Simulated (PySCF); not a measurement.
Unrelated species, one level of theory. Level of theory: TDDFT CAM-B3LYP/def2-SVPD, vertical, gas phase, core orbitals frozen in the response in PySCF. Geometries: PBE0-D3(BJ)/def2-SVP; one conformer of each isolated species. Triplets are in the Tamm–Dancoff approximation. 'Strongest' means the level of largest summed f among the lowest 10 singlets; it needn't be the same kind of state in each.

Question: Rank by computed lowest singlet excitation energy, lowest first.
A. `N#C[C@@H]1CC[C@@H]1[SiH2]O[SiH3]`
B. `[NH3+][BH2-]B(O)O`
C. `NC(N)=O`
D. `N[Si@H](C[SiH3])c1ccco1`
E. `O=C(Cl)C1CCCCC1`
F. `Fc1cc(F)c(F)c(F)c1F`
G. `Cc1ccoc1[SiH2]N[SiH3]`
H. `F[SiH2]C[SiH3]`

Answer: E (5.11 eV), F (5.37 eV), G (5.69 eV), D (5.85 eV), B (6.04 eV), C (6.81 eV), A (7.21 eV), H (7.94 eV).

| SMILES | S1 (eV) | strongest (eV) | LUMO (eV) | T1 (eV) | f (S1) | f (strongest) | S1 mainly |
| --- | --- | --- | --- | --- | --- | --- | --- |
| O=C(Cl)C1CCCCC1 | 5.11 | 8.39 | 0.04 | 4.60 | 0.000 | 0.25 | H→L (88%) |
| Fc1cc(F)c(F)c(F)c1F | 5.37 | 7.13 | -0.13 | 4.04 | 0.013 | 0.60 | H→L (67%) |
| Cc1ccoc1[SiH2]N[SiH3] | 5.69 | 5.69 | 0.56 | 3.82 | 0.251 | 0.25 | H→L (89%) |
| N[Si@H](C[SiH3])c1ccco1 | 5.85 | 5.85 | 0.84 | 3.85 | 0.288 | 0.29 | H→L (91%) |
| [NH3+][BH2-]B(O)O | 6.04 | 8.22 | 0.52 | 5.85 | 0.016 | 0.07 | H→L (96%) |
| NC(N)=O | 6.81 | 8.24 | 1.00 | 6.41 | 0.000 | 0.22 | H-2→L (81%) |
| N#C[C@@H]1CC[C@@H]1[SiH2]O[SiH3] | 7.21 | 8.25 | 0.77 | 6.17 | 0.002 | 0.02 | H→L (77%) |
| F[SiH2]C[SiH3] | 7.94 | 9.13 | 0.95 | 7.52 | 0.048 | 0.11 | H→L+1 (42%) |

H and L stand for HOMO and LUMO.

Mean S1 by what the SMILES shows (count): single bonds only 6.99 eV (2); a double or triple bond but no aromatic ring 6.38 eV (3); an aromatic ring 5.64 eV (3).

- `O=C(Cl)C1CCCCC1`: Löwdin shares by element: HOMO oxygen 43%, chlorine 24%, carbon 15% or more (atoms not listed hold the other 18%); LUMO carbon 45% or more, oxygen 31%, chlorine 10%.
- `Fc1cc(F)c(F)c(F)c1F`: Löwdin shares by element: HOMO carbon 64% or more (atoms not listed hold the other 36%); LUMO carbon 66% or more (atoms not listed hold the other 34%).
- `Cc1ccoc1[SiH2]N[SiH3]`: Löwdin shares by element: HOMO carbon 76% or more (atoms not listed hold the other 24%); LUMO carbon 32% or more, silicon 16% or more (atoms not listed hold the other 52%).
- `N[Si@H](C[SiH3])c1ccco1`: Löwdin shares by element: HOMO carbon 80% or more (atoms not listed hold the other 20%); LUMO carbon 42% or more, oxygen 13% (atoms not listed hold the other 44%).
- `[NH3+][BH2-]B(O)O`: Löwdin shares by element: HOMO boron 60%, oxygen 10% or more, hydrogen 8% or more (atoms not listed hold the other 22%); LUMO boron 38%, hydrogen 26% or more (atoms not listed hold the other 36%).
- `NC(N)=O`: Löwdin shares by element: HOMO oxygen 76%, nitrogen 11%, carbon 10%; LUMO hydrogen 42% or more, carbon 19%, nitrogen 12% or more (atoms not listed hold the other 27%).
- `N#C[C@@H]1CC[C@@H]1[SiH2]O[SiH3]`: Löwdin shares by element: HOMO oxygen 21%, carbon 20% or more, silicon 20% (atoms not listed hold the other 40%); LUMO silicon 26%, oxygen 9%, carbon 6% or more (atoms not listed hold the other 59%).
- `F[SiH2]C[SiH3]`: Löwdin shares by element: HOMO silicon 36%, carbon 30%, hydrogen 13% or more (atoms not listed hold the other 21%); LUMO silicon 51%, carbon 10%, fluorine 7% (atoms not listed hold the other 32%).

Cost: 8 timed runs behind this (TDDFT CAM-B3LYP/def2-SVPD; inputs of 8 to 20 atoms) took 31 s to 8.8 min of wall time each (median 3.7 min), on 1 to 2 threads of various AMD EPYC, Arm Neoverse and Intel Xeon processors (where recorded). Some hosts were shared, so the times are rough.
